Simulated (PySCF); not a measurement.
Method used: core-valence-separated Tamm–Dancoff BHandHLYP/aug-pcX-1 (pcseg-1 on H) in PySCF, non-relativistic, gas phase, PBE0-D3(BJ)/def2-SVP geometry. The energies are unshifted.

Main lines of an unknown, eV (oscillator strength): C K: 283.1 (0.048), 284.1 (0.073), 285.7 (0.014), 286.8 (0.045), 286.9 (0.045); O K: 533.2 (0.016), 534.5 (0.018), 534.9 (0.017), 535.5 (0.005), 536.0 (0.019). Listed: the first five lines at most of each edge with a tenth or more of its strongest line's intensity; roots within 0.03 eV on the same or equivalent atoms are summed. Only the lowest roots were sought, and the top ones are left out.

Question: Which candidate gives them?
A. `O=C1CC(F)C1`
B. `[C@@H]1(F)C=COC1`
C. `C1C(C(=O)F)C1`

Answer: B. 

- `F[C@@H]1C=COC1`: C K: 283.1 (0.048), 284.1 (0.073), 285.7 (0.014), 286.8 (0.045), 286.9 (0.045); O K: 533.2 (0.016), 534.5 (0.018), 534.9 (0.017), 535.5 (0.005), 536.0 (0.019). First C line listed at 283.1 eV, hole on the alkene CH carbon (1s→π*); first O line listed at 533.2 eV, hole on the cyclic ether oxygen.
- `O=C1CC(F)C1`: C K: 283.4 (0.078), 286.1 (0.031), 286.7 (0.036), 286.8 (0.064), 287.1 (0.036); O K: 528.7 (0.051). First C line listed at 283.4 eV, hole on the ketone carbonyl carbon (1s→π*); first O line listed at 528.7 eV, hole on the ketone oxygen (1s→π*).
- `O=C(F)C1CC1`: C K: 285.5 (0.070), 285.5 (0.069), 285.5 (0.023), 286.2 (0.029), 286.5 (0.020); O K: 529.5 (0.046), 534.8 (0.007). First C line listed at 285.5 eV, hole on the three-membered-ring carbon; first O line listed at 529.5 eV, hole on the carbonyl oxygen (1s→π*).

One conformer each; other structures than these candidates weren't tested.

Timing: 3 timed runs behind this (inputs of 11 atoms) took 7.6 to 27 s of wall time each, on one thread of AMD EPYC 9R45 or Arm Neoverse V2 (where recorded). Some hosts were shared with other jobs.
